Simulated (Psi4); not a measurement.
**PBE/def2-SVP (sweep point 2) run of HOF (hypofluorous acid)**

Aim: the energy change on altering one bond length of HOF (hypofluorous acid) at PBE/def2-SVP (sweep point 2), from 2 runs. 

The calculation is run with Psi4 1.11.

## 1. The system as given

HOF has 3 atoms, charge 0, and is taken as a singlet. SMILES: `OF`. The coordinates come from a PBE0-D4/def2-TZVP relaxation.

Bond lengths: O1–F2 1.406 Å, O1–H3 0.969 Å. Angles: F2–O1–H3 99.1°.

## 2. The energy at PBE/def2-SVP (sweep point 2)

job.inp reads:

```
memory 1600 mb

molecule {
  0 1
  O      0.430590    -0.210340     0.216330
  F     -0.221910     1.014620    -0.010980
  H     -0.208690    -0.804280    -0.205350
  units angstrom
  symmetry c1
}

set {
  basis                def2-SVP
  puream               true
  scf_type             pk
  dft_radial_points    99
  dft_spherical_points 590
}

energy("pbe")
print_variables()
```

The run is started by

```sh
$ psi4 -i job.inp -o job.out -n 1
```

job.out:

```text
Psi4 1.11 release

   => Loading Basis Set <=

    Name: DEF2-SVP
    Role: ORBITAL
    Keyword: BASIS

         ---------------------------------------------------------
                                   SCF
                              RKS Reference
                        1 Threads,   1525 MiB Core
         ---------------------------------------------------------

  ==> Geometry <==

    Molecular point group: c1
    Full point group: Cs

    Geometry (in Angstrom), charge = 0, multiplicity = 1:

       Center              X                  Y                   Z               Mass
    ------------   -----------------  -----------------  -----------------  -----------------
         O            0.380587904976    -0.632755278710     0.000000000000    15.994914619570
         F           -0.300098858076     0.597943148325    -0.000000000000    18.998403162730
         H           -0.383074381556    -1.229477640055     0.000000000000     1.007825032230

  Running in c1 symmetry.

  Rotational constants: A =     19.73327  B =      0.93438  C =      0.89214 [cm^-1]
  Rotational constants: A = 591588.64213  B =  28012.01299  C =  26745.59588 [MHz]
  Nuclear repulsion =   34.062701107921029

  Charge       = 0
  Multiplicity = 1
  Electrons    = 18
  Nalpha       = 9
  Nbeta        = 9

  ==> Algorithm <==

  SCF Algorithm Type is PK.
  DIIS enabled.
  MOM disabled.
  Fractional occupation disabled.
  Guess Type is SAD.
  Energy threshold   = 1.00e-06
  Density threshold  = 1.00e-06
  Integral threshold = 1.00e-12

  ==> Primary Basis <==

  Basis Set: DEF2-SVP
    Blend: DEF2-SVP
    Number of shells: 15
    Number of basis functions: 33
    Number of Cartesian functions: 35
    Spherical Harmonics?: true
    Max angular momentum: 2

  ==> DFT Potential <==

   => LibXC <=

    Version 7.1.2

   => Composite Functional: PBE <=

    PBE GGA Exchange-Correlation Functional

    Deriv               =              1
    GGA                 =           TRUE
    Meta                =          FALSE

    Exchange Hybrid     =          FALSE
    MP2 Hybrid          =          FALSE

   => Exchange Functionals <=

    1.0000     XC_GGA_X_PBE

   => Correlation Functionals <=

    1.0000     XC_GGA_C_PBE

   => LibXC Density Thresholds  <==

    XC_GGA_C_PBE:  1.00E-12
    XC_GGA_X_PBE:  1.00E-15

   => Molecular Quadrature <=

    Radial Scheme          =       TREUTLER
    Pruning Scheme         =           NONE
    Nuclear Scheme         =       TREUTLER

    Blocking Scheme        =         OCTREE
    BS radius alpha        =              1
    Pruning alpha          =              1
    Radial Points          =             99
    Spherical Points       =            590
    Total Points           =         170001
    Total Blocks           =           1313
    Max Points             =            256
    Max Functions          =             33
    Weights Tolerance      =       1.00E-15

  ==> Integral Setup <==

  Using in-core PK algorithm.
   Calculation information:
      Number of atoms:                   3
      Number of AO shells:              15
      Number of primitives:             29
      Number of atomic orbitals:        35
      Number of basis functions:        33

      Integral cutoff                 1.00e-12
      Number of threads:                 1

  Performing in-core PK
  Using 315282 doubles for integral storage.
  We computed 7140 shell quartets total.
  Whereas there are 7260 unique shell quartets.

  ==> DiskJK: Disk-Based J/K Matrices <==

    J tasked:                  Yes
    K tasked:                   No
    wK tasked:                  No
    Memory [MiB]:              991
    Schwarz Cutoff:          1E-12

  Cached 100.0% of DFT collocation blocks in 0.149 [GiB].

  Minimum eigenvalue in the overlap matrix is 2.9049481060E-02.
  Reciprocal condition number of the overlap matrix is 8.4997334734E-03.
    Using symmetric orthogonalization.

  ==> Pre-Iterations <==

  SCF Guess: Superposition of Atomic Densities via on-the-fly atomic UHF (no occupation information).

   -------------------------
    Irrep   Nso     Nmo
   -------------------------
     A         33      33
   -------------------------
    Total      33      33
   -------------------------

  ==> Iterations <==

                        Total Energy        Delta E     RMS |[F,P]|

   @RKS iter SAD:  -174.96373580793568   -1.74964e+02   0.00000e+00
   @RKS iter   1:  -175.16543269592594   -2.01697e-01   1.22626e-02 ADIIS/DIIS
   @RKS iter   2:  -175.03296850600464    1.32464e-01   2.11159e-02 ADIIS/DIIS
   @RKS iter   3:  -175.21453266133847   -1.81564e-01   5.53306e-03 ADIIS/DIIS
   @RKS iter   4:  -175.22492931935551   -1.03967e-02   1.31392e-03 ADIIS/DIIS
   @RKS iter   5:  -175.22557531193979   -6.45993e-04   2.19064e-04 ADIIS/DIIS
   @RKS iter   6:  -175.22559449690564   -1.91850e-05   1.24890e-05 DIIS
   @RKS iter   7:  -175.22559456352803   -6.66224e-08   1.94894e-06 DIIS
   @RKS iter   8:  -175.22559456522259   -1.69456e-09   3.76746e-07 DIIS
  Energy and wave function converged.

  ==> Post-Iterations <==

   Electrons on quadrature grid:
      Ntotal   =   18.0000000072 ; deviation = 7.179e-09

    Orbital Energies [Eh]
    ---------------------

    Doubly Occupied:

       1A    -24.286912     2A    -18.843106     3A     -1.129476
       4A     -0.856395     5A     -0.513069     6A     -0.428870
       7A     -0.392075     8A     -0.305217     9A     -0.239541

    Virtual:

      10A     -0.075279    11A      0.026809    12A      0.510309
      13A      0.826092    14A      0.834040    15A      0.834682
      16A      1.005358    17A      1.052840    18A      1.119071
      19A      1.169572    20A      1.340038    21A      1.454504
      22A      1.517404    23A      2.078884    24A      2.354954
      25A      2.445573    26A      2.609632    27A      2.811048
      28A      2.975371    29A      2.982249    30A      3.187868
      31A      3.243387    32A      3.479419    33A      3.934224

    Final Occupation by Irrep:
              A
    DOCC [     9 ]
    NA   [     9 ]
    NB   [     9 ]

  @RKS Final Energy:  -175.22559456522259

   => Energetics <=

    Nuclear Repulsion Energy =             34.0627011079210291
    One-Electron Energy =                -310.9148720977232188
    Two-Electron Energy =                 120.7920610903223917
    DFT Exchange-Correlation Energy =     -19.1654846657428131
    Empirical Dispersion Energy =           0.0000000000000000
    VV10 Nonlocal Energy =                  0.0000000000000000
    Total Energy =                       -175.2255945652225932

Computation Completed

Properties will be evaluated at   0.000000,   0.000000,   0.000000 [a0]

Properties computed using the SCF density matrix

 Multipole Moments:

 ------------------------------------------------------------------------------------
     Multipole            Electronic (a.u.)      Nuclear  (a.u.)        Total (a.u.)
 ------------------------------------------------------------------------------------

 L = 1.  Multiply by 2.5417464519 to convert [e a0] to [Debye]
 Dipole X            :         -0.3712263           -0.0741923           -0.4454186
 Dipole Y            :          1.1099237           -1.7197104           -0.6097867
 Dipole Z            :         -0.0000000            0.0000000           -0.0000000
 Magnitude           :                                                    0.7551407

 ------------------------------------------------------------------------------------

	total time  =          4 seconds =       0.07 minutes

  Variable Map:
  ----------------------------------------------------------------------------
  "CURRENT ENERGY"              =>    -175.225594565223
  "CURRENT REFERENCE ENERGY"    =>    -175.225594565223
  "DD SOLVATION ENERGY"         =>       0.000000000000
  "DFT FUNCTIONAL TOTAL ENERGY" =>    -175.225594565223
  "DFT TOTAL ENERGY"            =>    -175.225594565223
  "DFT VV10 ENERGY"             =>       0.000000000000
  "DFT XC ENERGY"               =>     -19.165484665743
  "GRID ELECTRONS ALPHA"        =>       9.000000003589
  "GRID ELECTRONS BETA"         =>       9.000000003589
  "GRID ELECTRONS TOTAL"        =>      18.000000007179
  "NUCLEAR REPULSION ENERGY"    =>      34.062701107921
  "ONE-ELECTRON ENERGY"         =>    -310.914872097723
  "PCM POLARIZATION ENERGY"     =>       0.000000000000
  "PE ENERGY"                   =>       0.000000000000
  "SCF ITERATION ENERGY"        =>    -175.225594565223
  "SCF ITERATIONS"              =>       8.000000000000
  "SCF TOTAL ENERGY"            =>    -175.225594565223
  "TWO-ELECTRON ENERGY"         =>     120.792061090322
  "XC GRID RADIAL POINTS"       =>      99.000000000000
  "XC GRID SPHERICAL POINTS"    =>     590.000000000000
  "XC GRID TOTAL POINTS"        =>  170001.000000000000

  Array Variable Map:
  ----------------------------------------------------------------------------
  "CURRENT DIPOLE"              =>      -0.445418606736 ... -0.000000000000 1 by 3
  "SCF DIPOLE"                  =>      -0.445418606736 ... -0.000000000000 1 by 3
  "SCF TOTAL ENERGIES"          =>    -174.963735807936 ... -175.225594565223 1 by 9

    Psi4 run time: 0:00:04.55
```

Wall time 6.9 s (1 thread of Intel Xeon at 2.70GHz, shared host); peak memory 0.36 GiB.

## 3. The distorted shape at the same level

fho.in reads:

```
memory 1600 MB

molecule {
  O      0.561101    -0.455352     0.261796
  F     -0.221910     1.014620    -0.010980
  H     -0.078179    -1.049292    -0.159884
  symmetry c1
}

set puream true
set scf_type pk
set dft_radial_points 99
set dft_spherical_points 590

e, wfn = energy('pbe/def2-SVP', return_wfn=True)
```

The run is started by

```sh
$ psi4 -i fho.in -o fho.out -n 1
```

fho.out:

```text
Psi4 1.11 release

   => Loading Basis Set <=

    Name: DEF2-SVP
    Role: ORBITAL
    Keyword: BASIS

         ---------------------------------------------------------
                                   SCF
                              RKS Reference
                        1 Threads,   1525 MiB Core
         ---------------------------------------------------------

  ==> Geometry <==

    Molecular point group: c1
    Full point group: Cs

    Geometry (in Angstrom), charge = 0, multiplicity = 1:

       Center              X                  Y                   Z               Mass
    ------------   -----------------  -----------------  -----------------  -----------------
         O            0.452435951681    -0.762657894443    -0.000000000000    15.994914619570
         F           -0.364399716435     0.714200306054     0.000000000000    18.998403162730
         H           -0.311226336630    -1.359380253510    -0.000000000000     1.007825032230

  Running in c1 symmetry.

  Rotational constants: A =     19.66749  B =      0.65103  C =      0.63017 [cm^-1]
  Rotational constants: A = 589616.46230  B =  19517.31615  C =  18891.95987 [MHz]
  Nuclear repulsion =   29.239759486036043

  Charge       = 0
  Multiplicity = 1
  Electrons    = 18
  Nalpha       = 9
  Nbeta        = 9

  ==> Algorithm <==

  SCF Algorithm Type is PK.
  DIIS enabled.
  MOM disabled.
  Fractional occupation disabled.
  Guess Type is SAD.
  Energy threshold   = 1.00e-06
  Density threshold  = 1.00e-06
  Integral threshold = 1.00e-12

  ==> Primary Basis <==

  Basis Set: DEF2-SVP
    Blend: DEF2-SVP
    Number of shells: 15
    Number of basis functions: 33
    Number of Cartesian functions: 35
    Spherical Harmonics?: true
    Max angular momentum: 2

  ==> DFT Potential <==

   => LibXC <=

    Version 7.1.2

   => Composite Functional: PBE <=

    PBE GGA Exchange-Correlation Functional

    Deriv               =              1
    GGA                 =           TRUE
    Meta                =          FALSE

    Exchange Hybrid     =          FALSE
    MP2 Hybrid          =          FALSE

   => Exchange Functionals <=

    1.0000     XC_GGA_X_PBE

   => Correlation Functionals <=

    1.0000     XC_GGA_C_PBE

   => LibXC Density Thresholds  <==

    XC_GGA_C_PBE:  1.00E-12
    XC_GGA_X_PBE:  1.00E-15

   => Molecular Quadrature <=

    Radial Scheme          =       TREUTLER
    Pruning Scheme         =           NONE
    Nuclear Scheme         =       TREUTLER

    Blocking Scheme        =         OCTREE
    BS radius alpha        =              1
    Pruning alpha          =              1
    Radial Points          =             99
    Spherical Points       =            590
    Total Points           =         170163
    Total Blocks           =           1319
    Max Points             =            256
    Max Functions          =             33
    Weights Tolerance      =       1.00E-15

  ==> Integral Setup <==

  Using in-core PK algorithm.
   Calculation information:
      Number of atoms:                   3
      Number of AO shells:              15
      Number of primitives:             29
      Number of atomic orbitals:        35
      Number of basis functions:        33

      Integral cutoff                 1.00e-12
      Number of threads:                 1

  Performing in-core PK
  Using 315282 doubles for integral storage.
  We computed 7140 shell quartets total.
  Whereas there are 7260 unique shell quartets.

  ==> DiskJK: Disk-Based J/K Matrices <==

    J tasked:                  Yes
    K tasked:                   No
    wK tasked:                  No
    Memory [MiB]:              992
    Schwarz Cutoff:          1E-12

  Cached 100.0% of DFT collocation blocks in 0.148 [GiB].

  Minimum eigenvalue in the overlap matrix is 4.4277683610E-02.
  Reciprocal condition number of the overlap matrix is 1.3793497058E-02.
    Using symmetric orthogonalization.

  ==> Pre-Iterations <==

  SCF Guess: Superposition of Atomic Densities via on-the-fly atomic UHF (no occupation information).

   -------------------------
    Irrep   Nso     Nmo
   -------------------------
     A         33      33
   -------------------------
    Total      33      33
   -------------------------

  ==> Iterations <==

                        Total Energy        Delta E     RMS |[F,P]|

   @RKS iter SAD:  -174.74983778380911   -1.74750e+02   0.00000e+00
   @RKS iter   1:  -175.14016496583872   -3.90327e-01   1.22908e-02 DIIS/ADIIS
   @RKS iter   2:  -174.77015203982535    3.70013e-01   2.88520e-02 DIIS/ADIIS
   @RKS iter   3:  -175.17588930342754   -4.05737e-01   8.25337e-03 DIIS/ADIIS
   @RKS iter   4:  -175.20276798262506   -2.68787e-02   1.32348e-03 DIIS/ADIIS
   @RKS iter   5:  -175.20348527074893   -7.17288e-04   4.09389e-04 DIIS/ADIIS
   @RKS iter   6:  -175.20356772953605   -8.24588e-05   4.16536e-05 DIIS
   @RKS iter   7:  -175.20356850393958   -7.74404e-07   4.05146e-06 DIIS
   @RKS iter   8:  -175.20356851117737   -7.23779e-09   8.45230e-07 DIIS
  Energy and wave function converged.

  ==> Post-Iterations <==

   Electrons on quadrature grid:
      Ntotal   =   17.9999999778 ; deviation = -2.221e-08

    Orbital Energies [Eh]
    ---------------------

    Doubly Occupied:

       1A    -24.287550     2A    -18.865022     3A     -1.039853
       4A     -0.897998     5A     -0.469376     6A     -0.407466
       7A     -0.349531     8A     -0.319345     9A     -0.272432

    Virtual:

      10A     -0.211067    11A      0.023020    12A      0.500888
      13A      0.805966    14A      0.813371    15A      0.868587
      16A      0.977015    17A      1.070863    18A      1.113463
      19A      1.139675    20A      1.335996    21A      1.379638
      22A      1.487684    23A      2.063303    24A      2.467697
      25A      2.472374    26A      2.762553    27A      2.819793
      28A      2.989556    29A      2.989689    30A      3.001446
      31A      3.013730    32A      3.394666    33A      3.558654

    Final Occupation by Irrep:
              A
    DOCC [     9 ]
    NA   [     9 ]
    NB   [     9 ]

  @RKS Final Energy:  -175.20356851117737

   => Energetics <=

    Nuclear Repulsion Energy =             29.2397594860360428
    One-Electron Energy =                -301.4605042610685928
    Two-Electron Energy =                 116.0832577244526362
    DFT Exchange-Correlation Energy =     -19.0660814605974664
    Empirical Dispersion Energy =           0.0000000000000000
    VV10 Nonlocal Energy =                  0.0000000000000000
    Total Energy =                       -175.2035685111773660

Computation Completed

Properties will be evaluated at   0.000000,   0.000000,   0.000000 [a0]

Properties computed using the SCF density matrix

 Multipole Moments:

 ------------------------------------------------------------------------------------
     Multipole            Electronic (a.u.)      Nuclear  (a.u.)        Total (a.u.)
 ------------------------------------------------------------------------------------

 L = 1.  Multiply by 2.5417464519 to convert [e a0] to [Debye]
 Dipole X            :         -0.4303448            0.0541668           -0.3761780
 Dipole Y            :          1.2074507           -1.9517860           -0.7443352
 Dipole Z            :          0.0000000           -0.0000000            0.0000000
 Magnitude           :                                                    0.8339933

 ------------------------------------------------------------------------------------

	total time  =          4 seconds =       0.07 minutes

    Psi4 run time: 0:00:03.92
```

Wall time 6 s (1 thread of Intel Xeon at 2.70GHz, shared host); peak memory 0.36 GiB.

## 4. What came out

Level: PBE/def2-SVP (sweep point 2).

| quantity | value |
| --- | --- |
| first shape: total energy | -175.22559 Eh |
| first shape: dipole moment | 1.92 D |
| first shape: HOMO energy | -6.52 eV |
| first shape: LUMO energy | -2.05 eV |
| first shape: HOMO–LUMO gap | 4.47 eV |
| distorted shape: total energy | -175.20357 Eh |
| distorted shape: dipole moment | 2.12 D |
| distorted shape: HOMO energy | -7.41 eV |
| distorted shape: LUMO energy | -5.74 eV |
| distorted shape: HOMO–LUMO gap | 1.67 eV |
| energy change with the O1–F2 bond stretched from 1.406 to 1.688 Å | 0.599 eV |

In words: With the O1–F2 bond stretched from 1.406 to 1.688 Å the energy rises by 0.60 eV (13.8 kcal/mol). The first shape isn't relaxed at this level, so the change isn't measured from a minimum.
